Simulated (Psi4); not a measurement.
# NSF3 (thiazyl trifluoride) at PBE/def2-SVPD, part 2 of 2

Psi4 1.11. Earlier steps stand in the parts before.

### Step 3. The triplet: energy and gradient at UPBE/def2-SVPD

Contents of calc.dat:

```
memory 2200 MB

molecule {
  0 3
  N     -0.349630    -0.004150     1.591380
  S     -0.047340    -0.000560     0.215490
  F      1.023370    -0.939300    -0.408980
  F     -1.108620    -0.317610    -0.875740
  F      0.482210     1.261610    -0.522150
  symmetry c1
  no_reorient
  no_com
}

set {
  basis def2-SVPD
  reference uks
  puream true
  e_convergence 1e-09
  d_convergence 1e-08
  scf_type pk
  dft_radial_points 99
  dft_spherical_points 590
  maxiter 100
}

E, wfn = gradient("pbe", return_wfn=True)
oeprop(wfn, "WIBERG_LOWDIN_INDICES", "MAYER_INDICES", "MULLIKEN_CHARGES", title="PBE")
```

Command:

```sh
psi4 calc.dat calc.out -n 1
```

calc.out:

```text
Psi4 1.11 release

gradient() will perform analytic gradient computation.

   => Loading Basis Set <=

    Name: DEF2-SVPD
    Role: ORBITAL
    Keyword: BASIS

         ---------------------------------------------------------
                                   SCF
                              UKS Reference
                        1 Threads,   2098 MiB Core
         ---------------------------------------------------------

  ==> Geometry <==

    Molecular point group: c1
    Full point group: C1

    Geometry (in Angstrom), charge = 0, multiplicity = 3:

       Center              X                  Y                   Z               Mass
    ------------   -----------------  -----------------  -----------------  -----------------
         N           -0.349630000000    -0.004150000000     1.591380000000    14.003074004430
         S           -0.047340000000    -0.000560000000     0.215490000000    31.972071174400
         F            1.023370000000    -0.939300000000    -0.408980000000    18.998403162730
         F           -1.108620000000    -0.317610000000    -0.875740000000    18.998403162730
         F            0.482210000000     1.261610000000    -0.522150000000    18.998403162730

  Running in c1 symmetry.

  Rotational constants: A =      0.17230  B =      0.15420  C =      0.15420 [cm^-1]
  Rotational constants: A =   5165.56472  B =   4622.85458  C =   4622.81821 [MHz]
  Nuclear repulsion =  284.226728899419868

  Charge       = 0
  Multiplicity = 3
  Electrons    = 50
  Nalpha       = 26
  Nbeta        = 24

  ==> Algorithm <==

  SCF Algorithm Type is PK.
  DIIS enabled.
  MOM disabled.
  Fractional occupation disabled.
  Guess Type is SAD.
  Energy threshold   = 1.00e-09
  Density threshold  = 1.00e-08
  Integral threshold = 1.00e-12

  ==> Primary Basis <==

  Basis Set: DEF2-SVPD
    Blend: DEF2-SVPD
    Number of shells: 46
    Number of basis functions: 116
    Number of Cartesian functions: 126
    Spherical Harmonics?: true
    Max angular momentum: 2

  ==> DFT Potential <==

   => LibXC <=

    Version 7.1.2

   => Composite Functional: PBE <=

    PBE GGA Exchange-Correlation Functional

    Deriv               =              1
    GGA                 =           TRUE
    Meta                =          FALSE

    Exchange Hybrid     =          FALSE
    MP2 Hybrid          =          FALSE

   => Exchange Functionals <=

    1.0000     XC_GGA_X_PBE

   => Correlation Functionals <=

    1.0000     XC_GGA_C_PBE

   => LibXC Density Thresholds  <==

    XC_GGA_C_PBE:  1.00E-12
    XC_GGA_X_PBE:  1.00E-15

   => Molecular Quadrature <=

    Radial Scheme          =       TREUTLER
    Pruning Scheme         =           NONE
    Nuclear Scheme         =       TREUTLER

    Blocking Scheme        =         OCTREE
    BS radius alpha        =              1
    Pruning alpha          =              1
    Radial Points          =             99
    Spherical Points       =            590
    Total Points           =         283178
    Total Blocks           =           2126
    Max Points             =            256
    Max Functions          =            114
    Weights Tolerance      =       1.00E-15

  ==> Integral Setup <==

  Using in-core PK algorithm.
   Calculation information:
      Number of atoms:                   5
      Number of AO shells:              46
      Number of primitives:             80
      Number of atomic orbitals:       126
      Number of basis functions:       116

      Integral cutoff                 1.00e-12
      Number of threads:                 1

  Performing in-core PK
  Using 46056582 doubles for integral storage.
  We computed 567637 shell quartets total.
  Whereas there are 584821 unique shell quartets.

  ==> DiskJK: Disk-Based J/K Matrices <==

    J tasked:                  Yes
    K tasked:                   No
    wK tasked:                  No
    Memory [MiB]:             1381
    Schwarz Cutoff:          1E-12

  Cached 20.0% of DFT collocation blocks in 0.163 [GiB].

  Minimum eigenvalue in the overlap matrix is 1.0906031272E-03.
  Reciprocal condition number of the overlap matrix is 1.4852322340E-04.
    Using symmetric orthogonalization.

  ==> Pre-Iterations <==

  SCF Guess: Superposition of Atomic Densities via on-the-fly atomic UHF (no occupation information).

   -------------------------
    Irrep   Nso     Nmo
   -------------------------
     A        116     116
   -------------------------
    Total     116     116
   -------------------------

  ==> Iterations <==

                        Total Energy        Delta E     RMS |[F,P]|

   @UKS iter SAD:  -751.91746387177443   -7.51917e+02   0.00000e+00
[... 1 line left out ...]
   @UKS iter   2:  -749.53595789663393    1.46923e+00   1.47166e-02 DIIS/ADIIS
[... 1 line left out ...]
   @UKS iter   4:  -751.21852950538914   -1.23724e-01   2.29396e-03 DIIS/ADIIS
[... 1 line left out ...]
   @UKS iter   6:  -751.24550174278909   -3.28679e-03   5.65365e-04 DIIS/ADIIS
[... 1 line left out ...]
   @UKS iter   8:  -751.24718179139199   -2.26011e-04   3.68603e-05 DIIS
[... 1 line left out ...]
   @UKS iter  10:  -751.24719066412410   -9.83140e-06   8.47296e-06 DIIS
[... 1 line left out ...]
   @UKS iter  12:  -751.24719113951960   -2.58576e-08   6.14879e-07 DIIS
[... 1 line left out ...]
   @UKS iter  14:  -751.24719115807068   -1.10772e-08   5.72820e-07 DIIS
[... 1 line left out ...]
   @UKS iter  16:  -751.24719116206336   -1.50271e-09   5.75782e-07 DIIS
[... 1 line left out ...]
   @UKS iter  18:  -751.24719073081440    3.88177e-07   7.60279e-07 DIIS
[... 1 line left out ...]
   @UKS iter  20:  -751.24719069058847    1.00873e-07   7.02044e-07 DIIS
[... 1 line left out ...]
   @UKS iter  22:  -751.24719054623461    7.27705e-08   1.41955e-06 DIIS
[... 1 line left out ...]
   @UKS iter  24:  -751.24719029066989    2.52576e-07   2.83406e-06 DIIS
[... 1 line left out ...]
   @UKS iter  26:  -751.24719034017039   -1.83364e-08   1.28091e-06 DIIS
[... 1 line left out ...]
   @UKS iter  28:  -751.24719034731652   -1.10772e-08   1.34707e-07 DIIS
[... 1 line left out ...]
   @UKS iter  30:  -751.24719034739746    4.30987e-10   4.91269e-08 DIIS
[... 1 line left out ...]
   @UKS iter  32:  -751.24719034731015   -3.39924e-11   5.83304e-09 DIIS
[... 9 lines left out ...]
   @Spin Contamination Metric:   2.033591615E-03
[... 1 line left out ...]
   @S^2 Observed:                2.002033592E+00
[... 1 line left out ...]
   @S   Observed:                1.000000000E+00
[... 43 lines left out ...]
  @UKS Final Energy:  -751.24719034731015
[... 4 lines left out ...]
    One-Electron Energy =               -1603.2250984239544778
[... 1 line left out ...]
    DFT Exchange-Correlation Energy =     -63.5039601807914664
[... 1 line left out ...]
    VV10 Nonlocal Energy =                  0.0000000000000000
[... 24 lines left out ...]
 Dipole X            :         -0.6960584            0.6950224           -0.0010360
[... 1 line left out ...]
 Dipole Z            :          3.1043351           -3.1640251           -0.0596900
[... 25 lines left out ...]
  Nuclear repulsion =  284.226728899419868

  ==> Basis Set <==

  Basis Set: DEF2-SVPD
    Blend: DEF2-SVPD
    Number of shells: 46
    Number of basis functions: 116
    Number of Cartesian functions: 126
    Spherical Harmonics?: true
    Max angular momentum: 2

  ==> DirectJKGrad: Integral-Direct SCF Gradients <==

    Gradient:                    1
    J tasked:                  Yes
    K tasked:                   No
    wK tasked:                  No
    Integrals threads:           1
    Schwarz Cutoff:          1E-12

  ==> DFT Potential <==

   => LibXC <=

    Version 7.1.2

   => Composite Functional: PBE <=

    PBE GGA Exchange-Correlation Functional

    Deriv               =              1
    GGA                 =           TRUE
    Meta                =          FALSE

    Exchange Hybrid     =          FALSE
    MP2 Hybrid          =          FALSE

   => Exchange Functionals <=

    1.0000     XC_GGA_X_PBE

   => Correlation Functionals <=

    1.0000     XC_GGA_C_PBE

   => LibXC Density Thresholds  <==

    XC_GGA_C_PBE:  1.00E-12
    XC_GGA_X_PBE:  1.00E-15

   => Molecular Quadrature <=

    Radial Scheme          =       TREUTLER
    Pruning Scheme         =           NONE
    Nuclear Scheme         =       TREUTLER

    Blocking Scheme        =         OCTREE
    BS radius alpha        =              1
    Pruning alpha          =              1
    Radial Points          =             99
    Spherical Points       =            590
    Total Points           =         283178
    Total Blocks           =           2126
    Max Points             =            256
    Max Functions          =            114
    Weights Tolerance      =       1.00E-15

  -Total Gradient:
     Atom            X                  Y                   Z
    ------   -----------------  -----------------  -----------------
       1        0.052658701638     0.007265761705    -0.230893578914
       2       -0.012499340912    -0.004455180224     0.051163531325
       3       -0.097788957360     0.083673670420     0.038529736266
       4        0.103049438453     0.025093784965     0.082499517414
       5       -0.045388477030    -0.111588268503     0.058765841820

	total time  =          8 seconds =       0.13 minutes

Properties will be evaluated at   0.000000,   0.000000,   0.000000 [a0]

Properties computed using the PBE density matrix

  Mulliken Charges: (a.u.)
   Center  Symbol    Alpha    Beta     Spin     Total
       1     N     3.97302  3.14083  0.83219 -0.11385
       2     S     8.06153  6.99940  1.06212  0.93907
       3     F     4.65868  4.60738  0.05130 -0.26606
       4     F     4.65865  4.60748  0.05117 -0.26613
       5     F     4.64812  4.64491  0.00322 -0.29303

   Total alpha = 26.00000, Total beta = 24.00000, Total charge =  0.00000

  Mayer Bond Indices:

  Total Bond Index:
  Irrep: 1 Size: 5 x 5

                 1                   2                   3                   4                   5

    1     0.00000000000000     1.92344672823523     0.07572602248643     0.07567771762015     0.05701649376112
    2     1.92344672823523     0.00000000000000     0.61459372881218     0.61461805698426     0.62113620547191
    3     0.07572602248643     0.61459372881218     0.00000000000000    -0.01574612113263    -0.01985359232282
    4     0.07567771762015     0.61461805698426    -0.01574612113263     0.00000000000000    -0.01984563559478
    5     0.05701649376112     0.62113620547191    -0.01985359232282    -0.01984563559478     0.00000000000000

  Alpha Contribution:
  Irrep: 1 Size: 5 x 5

                 1                   2                   3                   4                   5

    1     0.00000000000000     1.08295292155792     0.00757681936249     0.00757150937248     0.00565004949496
    2     1.08295292155792     0.00000000000000     0.14604044464674     0.14614180904612     0.17759400486579
    3     0.00757681936249     0.14604044464674     0.00000000000000    -0.03354994654232    -0.03456892208968
    4     0.00757150937248     0.14614180904612    -0.03354994654232     0.00000000000000    -0.03457022758732
    5     0.00565004949496     0.17759400486579    -0.03456892208968    -0.03457022758732     0.00000000000000

  Beta Contribution:
  Irrep: 1 Size: 5 x 5

                 1                   2                   3                   4                   5

    1     0.00000000000000     0.84049380667731     0.06814920312394     0.06810620824767     0.05136644426616
    2     0.84049380667731     0.00000000000000     0.46855328416543     0.46847624793814     0.44354220060612
    3     0.06814920312394     0.46855328416543     0.00000000000000     0.01780382540968     0.01471532976686
    4     0.06810620824767     0.46847624793814     0.01780382540968     0.00000000000000     0.01472459199254
    5     0.05136644426616     0.44354220060612     0.01471532976686     0.01472459199254     0.00000000000000

  Atomic Valences:

 #  #
 Irrep: 1
      1:    2.131866962102924
      2:    3.773794719503575
      3:    0.654720037843152
      4:    0.654704017876997
      5:    0.638453471315437

  Wiberg Bond Indices using Orthogonal Lowdin Orbitals:

  Total Bond Index:
  Irrep: 1 Size: 5 x 5

                 1                   2                   3                   4                   5

    1     0.00000000000000     2.54731807137140     0.29463056726821     0.29464392232731     0.29538809017661
    2     2.54731807137140     0.00000000000000     1.51549019001798     1.51542740865580     1.49529932044783
    3     0.29463056726821     1.51549019001798     0.00000000000000     0.33781722534531     0.35037801336840
    4     0.29464392232731     1.51542740865580     0.33781722534531     0.00000000000000     0.35043492956692
    5     0.29538809017661     1.49529932044783     0.35037801336840     0.35043492956692     0.00000000000000

  Alpha Contribution:
  Irrep: 1 Size: 5 x 5

                 1                   2                   3                   4                   5

    1     0.00000000000000     1.48391220131718     0.14716565887781     0.14717787220411     0.14976328142841
    2     1.48391220131718     0.00000000000000     0.73971856194088     0.73974975946794     0.75248020896328
    3     0.14716565887781     0.73971856194088     0.00000000000000     0.16957513171681     0.16941744473513
    4     0.14717787220411     0.73974975946794     0.16957513171681     0.00000000000000     0.16941350832518
    5     0.14976328142841     0.75248020896328     0.16941744473513     0.16941350832518     0.00000000000000

  Beta Contribution:
  Irrep: 1 Size: 5 x 5

                 1                   2                   3                   4                   5

    1     0.00000000000000     1.06340587005422     0.14746490839039     0.14746605012320     0.14562480874820
    2     1.06340587005422     0.00000000000000     0.77577162807710     0.77567764918785     0.74281911148455
    3     0.14746490839039     0.77577162807710     0.00000000000000     0.16824209362850     0.18096056863328
    4     0.14746605012320     0.77567764918785     0.16824209362850     0.00000000000000     0.18102142124174
    5     0.14562480874820     0.74281911148455     0.18096056863328     0.18102142124174     0.00000000000000

  Atomic Valences:

 #  #
 Irrep: 1
      1:    3.431980651143526
      2:    7.073534990493009
      3:    2.498315995999905
      4:    2.498323485895340
      5:    2.491500353559757

    Psi4 run time: 0:00:51.74
```

It took 53 s on 1 thread of Intel Xeon 6975P-C (Granite Rapids), shared host; peak memory 0.73 GiB.

### Step 4. What came out

What follows sums up all 2 parts.

At PBE/def2-SVPD:

```
                                        quantity          value
                           singlet: total energy  -751.45860 Eh
                          singlet: dipole moment         1.87 D
                            singlet: HOMO energy       -8.38 eV
                            singlet: LUMO energy       -2.62 eV
                          singlet: HOMO–LUMO gap        5.76 eV
                           triplet: total energy  -751.24719 Eh
                          triplet: dipole moment         0.20 D
     triplet: HOMO energy (highest over α and β)       -3.02 eV
                                   triplet: ⟨S²⟩          2.002
               triplet: largest force on an atom    12.184 eV/Å
vertical energy of the triplet above the singlet       5.753 eV
```

**Reading.** At this shape the triplet lies 5.75 eV (555 kJ/mol) above the singlet. Mulliken charges (triplet) run from -0.29 on F5 to +0.94 on S2; in a basis this large or diffuse they mean little.
